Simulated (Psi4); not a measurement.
# UB3LYP/6-31G(d) (Cartesian functions) run of CH5Si (SMILES C[SiH2]), part 2 of 2

Psi4 1.11. Earlier steps stand in the parts before.

## 3. The singlet cation: a single-point energy at B3LYP/6-31G(d) (Cartesian functions)

File input.json:

```json
{
 "schema_name": "qcschema_input",
 "schema_version": 1,
 "molecule": {
  "schema_name": "qcschema_molecule",
  "schema_version": 2,
  "symbols": ["C", "Si", "H", "H", "H", "H", "H"],
  "geometry": [-0.23168042, -1.51782802, 0.17990193, 0.33296974, 1.95548859, 0.593374, -0.38701591, -1.99347209, -1.82660927, 1.32129651, -2.61405815, 0.98171272, -1.97873223, -2.09324963, 1.11399355, -1.79807441, 3.48919032, -0.42651119, 2.74123672, 2.77411795, -0.61605072],
  "molecular_charge": 1,
  "molecular_multiplicity": 1,
  "fix_symmetry": "c1",
  "fix_com": true,
  "fix_orientation": true
 },
 "driver": "energy",
 "model": {
  "method": "b3lyp",
  "basis": "6-31G*"
 },
 "keywords": {
  "puream": false,
  "e_convergence": 1e-09,
  "d_convergence": 1e-08,
  "scf_type": "pk",
  "dft_radial_points": 99,
  "dft_spherical_points": 590,
  "scf_properties": ["QUADRUPOLE", "MAYER_INDICES", "LOWDIN_CHARGES"]
 }
}
```

Run with:

```bash
psi4 --qcschema input.json -n 1 --memory 2200MB
```

stdout:

```text
Psi4 1.11 release

   => Loading Basis Set <=

    Name: 6-31G*
    Role: ORBITAL
    Keyword: BASIS

         ---------------------------------------------------------
                                   SCF
                              RKS Reference
                        1 Threads,   2098 MiB Core
         ---------------------------------------------------------

  ==> Geometry <==

    Molecular point group: c1
    Full point group: C1

    Geometry (in Bohr), charge = 1, multiplicity = 1:

       Center              X                  Y                   Z               Mass
    ------------   -----------------  -----------------  -----------------  -----------------
         C           -0.231680420000    -1.517828020000     0.179901930000    12.000000000000
         SI           0.332969740000     1.955488590000     0.593374000000    27.976926534650
         H           -0.387015910000    -1.993472090000    -1.826609270000     1.007825032230
         H            1.321296510000    -2.614058150000     0.981712720000     1.007825032230
         H           -1.978732230000    -2.093249630000     1.113993550000     1.007825032230
         H           -1.798074410000     3.489190320000    -0.426511190000     1.007825032230
         H            2.741236720000     2.774117950000    -0.616050720000     1.007825032230

  Running in c1 symmetry.

  Rotational constants: A =      2.08979  B =      0.31602  C =      0.30988 [cm^-1]
  Rotational constants: A =  62650.46511  B =   9474.10838  C =   9289.86304 [MHz]
  Nuclear repulsion =   55.683077169544077

  Charge       = 1
  Multiplicity = 1
  Electrons    = 24
  Nalpha       = 12
  Nbeta        = 12

  ==> Algorithm <==

  SCF Algorithm Type is PK.
  DIIS enabled.
  MOM disabled.
  Fractional occupation disabled.
  Guess Type is SAD.
  Energy threshold   = 1.00e-09
  Density threshold  = 1.00e-08
  Integral threshold = 1.00e-12

  ==> Primary Basis <==

  Basis Set: 6-31G*
    Blend: 6-31G*
    Number of shells: 24
    Number of basis functions: 44
    Number of Cartesian functions: 44
    Spherical Harmonics?: false
    Max angular momentum: 2

  ==> DFT Potential <==

   => LibXC <=

    Version 7.1.2

   => Composite Functional: B3LYP <=

    B3LYP Hyb-GGA Exchange-Correlation Functional

    Deriv               =              1
    GGA                 =           TRUE
    Meta                =          FALSE

    Exchange Hybrid     =           TRUE
    MP2 Hybrid          =          FALSE

   => Exchange Functionals <=

    0.0800   Slater exchange
    0.7200         Becke 88

   => Exact (HF) Exchange <=

    0.2000               HF

   => Correlation Functionals <=

    0.1900   Vosko, Wilk & Nusair (VWN5_RPA)
    0.8100   Lee, Yang & Parr

   => LibXC Density Thresholds  <==

    XC_HYB_GGA_XC_B3LYP:  1.00E-15

   => Molecular Quadrature <=

    Radial Scheme          =       TREUTLER
    Pruning Scheme         =           NONE
    Nuclear Scheme         =       TREUTLER

    Blocking Scheme        =         OCTREE
    BS radius alpha        =              1
    Pruning alpha          =              1
    Radial Points          =             99
    Spherical Points       =            590
    Total Points           =         390016
    Total Blocks           =           2788
    Max Points             =            256
    Max Functions          =             44
    Weights Tolerance      =       1.00E-15

  ==> Integral Setup <==

  Using in-core PK algorithm.
   Calculation information:
      Number of atoms:                   7
      Number of AO shells:              24
      Number of primitives:             62
      Number of atomic orbitals:        44
      Number of basis functions:        44

      Integral cutoff                 1.00e-12
      Number of threads:                 1

  Performing in-core PK
  Using 981090 doubles for integral storage.
  We computed 44774 shell quartets total.
  Whereas there are 45150 unique shell quartets.

  ==> DiskJK: Disk-Based J/K Matrices <==

    J tasked:                  Yes
    K tasked:                  Yes
    wK tasked:                  No
    Memory [MiB]:             1105
    Schwarz Cutoff:          1E-12

  Cached 100.0% of DFT collocation blocks in 0.457 [GiB].

  Minimum eigenvalue in the overlap matrix is 9.4541329082E-03.
  Reciprocal condition number of the overlap matrix is 1.5581348674E-03.
    Using symmetric orthogonalization.

  ==> Pre-Iterations <==

  SCF Guess: Superposition of Atomic Densities via on-the-fly atomic UHF (no occupation information).

   -------------------------
    Irrep   Nso     Nmo
   -------------------------
     A         44      44
   -------------------------
    Total      44      44
   -------------------------

  ==> Iterations <==

                        Total Energy        Delta E     RMS |[F,P]|

   @RKS iter SAD:  -330.05341003217035   -3.30053e+02   0.00000e+00
   @RKS iter   1:  -330.08107616875674   -2.76661e-02   1.31680e-02 DIIS/ADIIS
   @RKS iter   2:  -329.81954660035774    2.61530e-01   1.82582e-02 DIIS/ADIIS
   @RKS iter   3:  -330.25541987679480   -4.35873e-01   1.30696e-03 DIIS/ADIIS
   @RKS iter   4:  -330.25826307064943   -2.84319e-03   3.74952e-04 DIIS/ADIIS
   @RKS iter   5:  -330.25845970590444   -1.96635e-04   1.01492e-04 DIIS/ADIIS
   @RKS iter   6:  -330.25847395683280   -1.42509e-05   8.59852e-06 DIIS
   @RKS iter   7:  -330.25847407380587   -1.16973e-07   1.66336e-06 DIIS
   @RKS iter   8:  -330.25847407882191   -5.01603e-09   2.98100e-07 DIIS
   @RKS iter   9:  -330.25847407896697   -1.45064e-10   6.39035e-08 DIIS
   @RKS iter  10:  -330.25847407897447   -7.50333e-12   1.39360e-08 DIIS
   @RKS iter  11:  -330.25847407897476   -2.84217e-13   2.67637e-09 DIIS
  Energy and wave function converged.

  ==> Post-Iterations <==

   Electrons on quadrature grid:
      Ntotal   =   23.9999998264 ; deviation = -1.736e-07

    Orbital Energies [Eh]
    ---------------------

    Doubly Occupied:

       1A    -66.448535     2A    -10.408410     3A     -5.594752
       4A     -3.959782     5A     -3.949395     6A     -3.948857
       7A     -0.933941     8A     -0.764053     9A     -0.639434
      10A     -0.634286    11A     -0.587502    12A     -0.574775

    Virtual:

      13A     -0.391984    14A     -0.182496    15A     -0.154065
      16A     -0.124236    17A     -0.073042    18A     -0.054871
      19A     -0.054701    20A      0.009008    21A      0.026067
      22A      0.043885    23A      0.098908    24A      0.253094
      25A      0.260174    26A      0.350875    27A      0.402613
      28A      0.422227    29A      0.502434    30A      0.506939
      31A      0.561189    32A      0.670568    33A      0.677067
      34A      0.758410    35A      0.832150    36A      0.896433
      37A      0.958399    38A      1.491472    39A      1.493879
      40A      1.931762    41A      2.019991    42A      2.029055
      43A      2.655322    44A      3.935520

    Final Occupation by Irrep:
              A
    DOCC [    12 ]
    NA   [    12 ]
    NB   [    12 ]

  @RKS Final Energy:  -330.25847407897476

   => Energetics <=

    Nuclear Repulsion Energy =             55.6830771695440774
    One-Electron Energy =                -558.9261917122460090
    Two-Electron Energy =                 195.4825157994119706
    DFT Exchange-Correlation Energy =     -22.4978753356848102
    Empirical Dispersion Energy =           0.0000000000000000
    VV10 Nonlocal Energy =                  0.0000000000000000
    Total Energy =                       -330.2584740789747570

Computation Completed

Properties will be evaluated at   0.000000,   0.000000,   0.000000 [a0]

Properties computed using the SCF density matrix

 Multipole Moments:

 ------------------------------------------------------------------------------------
     Multipole            Electronic (a.u.)      Nuclear  (a.u.)        Total (a.u.)
 ------------------------------------------------------------------------------------

 L = 1.  Multiply by 2.5417464519 to convert [e a0] to [Debye]
 Dipole X            :         -2.9465629            3.1702045            0.2236416
 Dipole Y            :        -16.6139581           17.8324005            1.2184425
 Dipole Z            :         -7.8605221            8.6131827            0.7526606
 Magnitude           :                                                    1.4495225

 L = 2.  Multiply by 1.3450342976 to convert [e a0^2] to [Debye ang]
 Quadrupole XX       :        -31.1840772           18.4326561          -12.7514211
 Quadrupole XY       :        -13.2181661           14.0157958            0.7976297
 Quadrupole XZ       :         -0.9734293            1.3939032            0.4204739
 Quadrupole YY       :       -110.7949094          102.4170146           -8.3778948
 Quadrupole YZ       :         -8.0902723           10.1523419            2.0620696
 Quadrupole ZZ       :        -21.8286331           11.2261593          -10.6024738
 Traceless XX        :         23.4184627          -25.5926206           -2.1741579
 Traceless YY        :        -56.1923695           58.3917380            2.1993685
 Traceless ZZ        :         32.7739068          -32.7991174           -0.0252106

 ------------------------------------------------------------------------------------
  Lowdin Charges: (a.u.)
   Center  Symbol    Alpha    Beta     Spin     Total
       1     C     3.30721  3.30721  0.00000 -0.61442
       2    SI     6.61116  6.61116  0.00000  0.77769
       3     H     0.37087  0.37087  0.00000  0.25826
       4     H     0.38925  0.38925  0.00000  0.22150
       5     H     0.38885  0.38885  0.00000  0.22229
       6     H     0.46702  0.46702  0.00000  0.06596
       7     H     0.46564  0.46564  0.00000  0.06872

  Total alpha = 12.00000, Total beta = 12.00000, Total charge =  1.00000

  Mayer Bond Indices:

  Irrep: 1 Size: 7 x 7

                 1                   2                   3                   4                   5

    1     0.00000000000000     1.08343240893174     0.84932402312314     0.89972791418829     0.89975330390745
    2     1.08343240893174     0.00000000000000     0.05604813123980     0.00896713672391     0.00892003290578
    3     0.84932402312314     0.05604813123980     0.00000000000000    -0.00722191902329    -0.00722353023376
    4     0.89972791418829     0.00896713672391    -0.00722191902329     0.00000000000000    -0.00729741102304
    5     0.89975330390745     0.00892003290578    -0.00722353023376    -0.00729741102304     0.00000000000000
    6     0.02008939592608     0.93072743484914     0.00052261657121     0.00444587159720     0.00061169066563
    7     0.02009348053059     0.93070977349513     0.00051475969603     0.00061078683512     0.00445907813001

                 6                   7

    1     0.02008939592608     0.02009348053059
    2     0.93072743484914     0.93070977349513
    3     0.00052261657121     0.00051475969603
    4     0.00444587159720     0.00061078683512
    5     0.00061169066563     0.00445907813001
    6     0.00000000000000     0.02016001181819
    7     0.02016001181819     0.00000000000000

  Atomic Valences:

 #  #
 Irrep: 1
      1:    3.772420526607290
      2:    3.018804918145499
      3:    0.891964081373122
      4:    0.899232379298199
      5:    0.899223164352072
      6:    0.976557021427440
      7:    0.976547890505066

	total time  =          4 seconds =       0.07 minutes

    Psi4 run time: 0:00:04.20
```

The result, in JSON:

```text
{
 "driver": "energy",
 "model": {
  "method": "b3lyp",
  "basis": "6-31G*"
 },
 "success": true,
 "return_result": -330.25847407897476,
 "properties": {
  "calcinfo_nbasis": 44,
  "calcinfo_nmo": 44,
  "calcinfo_nalpha": 12,
  "calcinfo_nbeta": 12,
  "calcinfo_natom": 7,
  "nuclear_repulsion_energy": 55.68307716954408,
  "return_energy": -330.25847407897476,
  "scf_one_electron_energy": -558.926191712246,
  "scf_two_electron_energy": 195.48251579941197,
  "scf_xc_energy": -22.49787533568481,
  "scf_dipole_moment": [0.22364159367022296, 1.2184424754077448, 0.7526605831297539],
  "scf_total_energy": -330.25847407897476,
  "scf_iterations": 11
 }
}
```

Run time: 4.8 s. Hardware: 1 thread of AMD EPYC 9R45 (Zen 5), shared host; peak memory 0.71 GiB.

## 4. Summary of results

This closing draws on all 2 parts.

Level: UB3LYP/6-31G* (Cartesian functions).

| quantity | value |
| --- | --- |
| doublet CH5Si: total energy | -330.55852 Eh |
| doublet CH5Si: dipole moment | 0.91 D |
| doublet CH5Si: HOMO energy (highest over α and β) | -5.50 eV |
| doublet CH5Si: LUMO energy (lowest over α and β) | -2.37 eV |
| doublet CH5Si: ⟨S²⟩ | 0.751 |
| doublet CH5Si: largest force on an atom | 0.323 eV/Å |
| singlet cation: total energy | -330.25847 Eh |
| singlet cation: HOMO energy | -15.64 eV |
| singlet cation: LUMO energy | -10.67 eV |
| singlet cation: HOMO–LUMO gap | 4.97 eV |
| vertical ionisation energy (to the singlet cation) | 8.165 eV |

**Reading.** Removing an electron at fixed nuclei costs 8.16 eV (188 kcal/mol). The largest force (doublet CH5Si) is 0.32 eV/Å: the shape isn't a stationary point for this species at this level. Only the singlet of the ionised species was computed; a triplet could lie lower. Mulliken charges (doublet CH5Si) run from -0.66 on C1 to +0.25 on Si2.
